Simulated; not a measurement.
# Zr2N: from a trial structure to a relaxed crystal

Computed with DFT PBE, scalar-relativistic, plane waves, PAW. Cutoff 420 eV, Γ-centred k mesh, Gaussian smearing, no spin polarisation in the final step.

The start puts Zr2N on the sites of a reported B2Ru cell (Pmmn, No. 59), with N in place of Ru, Zr in place of B, at a guessed volume.

```
Zr N
1.0
     3.51158    0.00000    0.00000
     0.00000    5.69330    0.00000
     0.00000    0.00000    4.95789
Zr N
4 2
Direct
  0.00000 0.80900 0.36100
  0.00000 0.19100 0.36100
  0.50000 0.30900 0.63900
  0.50000 0.69100 0.63900
  0.00000 0.00000 0.84920
  0.50000 0.50000 0.15080
```

Steps on the 6×4×4 mesh (6 atoms). 11 of 16 steps are shown, and the free energy counts from the last. Trial steps that were taken back and renewals of the plane-wave basis can be among the rows.

```csv
step,ΔF (meV/atom),V (Å³/atom),P (GPa),largest force component (eV/Å)
1,2634.6,16.52,18.72,7.138
2,1662.2,16.65,2.63,4.913
4,337.3,15.68,2.99,2.223
5,154.5,16.32,2.44,0.748
6,61.1,16.95,1.16,0.728
8,25.2,17.15,-0.43,0.433
9,13.4,16.96,-0.15,0.247
11,5.8,16.84,-0.22,0.180
12,4.1,16.74,0.41,0.074
15,0.1,16.83,-0.11,0.012
16,0.0,16.83,-0.11,0.012
```

A final relaxation ran on a 12×8×8 mesh. The relaxed crystal, Pmmn (No. 59):

Space group Pmmn:1 (No. 59). a = 3.137 Å, b = 5.815 Å, c = 5.527 Å, α = 90.00°, β = 90.00°, γ = 90.00°
```tsv
atom	site	symmetry	x	y	z
Zr	4e	m..	0.0000	0.7449	0.2428
N	2a	mm2	0.0000	0.0000	0.9377
```

```yaml
Volume_per_atom: 16.80 Å³
Density: 6.47 g/cm³
Energy_over_the_elements: -0.68 eV/atom
Gap_on_the_12×8×8_mesh: 0 eV (a metal)
```

Energies over the elements count from the elements' standard structures at the same level (N₂ as a molecule), with no empirical corrections.

The final run used a 12×8×8 mesh on its 6-atom cell and 0.10 eV smearing. For metals, differences of a few meV/atom aren't resolved.

A structure relaxed within its symmetry needn't be a true minimum.

Cost: 4 runs of about 7.8 core-minutes in all, on Intel Xeon Platinum 8375C (Ice Lake) (shared hosts).